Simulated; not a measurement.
For C (R-3m, No. 166, 4 atoms in the primitive cell; a and c are those of the hexagonal cell, which holds three times as many atoms in six layers; start mp-569304; graphite-like layers in another stacking than the usual one), PBE (plane waves, PAW) gives:

| Property | Result |
|---|---|
| equilibrium lattice constant a | 2.467 Å |
| lattice parameter c | about 31 Å (where the relaxation stopped on a nearly flat energy curve, not a sharp minimum) |

Q: What does PBE-D3(BJ) (PAW) give for the same quantities?

A: 
- lattice constant a: 2.465 Å (stays essentially unchanged)
- lattice parameter c: 20.801 Å (far shorter: the dispersion term binds the layers, which PBE alone hardly does, so the size of the fall is only rough)

Changes are worked out from the printed values.

Unless a cell is named, each level is at its own relaxed cell (PBE roughly 13, as loosely fixed as its c, PBE-D3(BJ) 9.12 Å³/atom).

Caveats: the relaxation could not lower the start's symmetry, so the cell can be a saddle point above a distorted one (PBE, PBE-D3(BJ)). The program's density-functional and Hartree–Fock values are scalar-relativistic unless marked +SOC, with PAW data made under PBE.

A start named mp-… is a Materials Project structure, which need not be a measured phase.
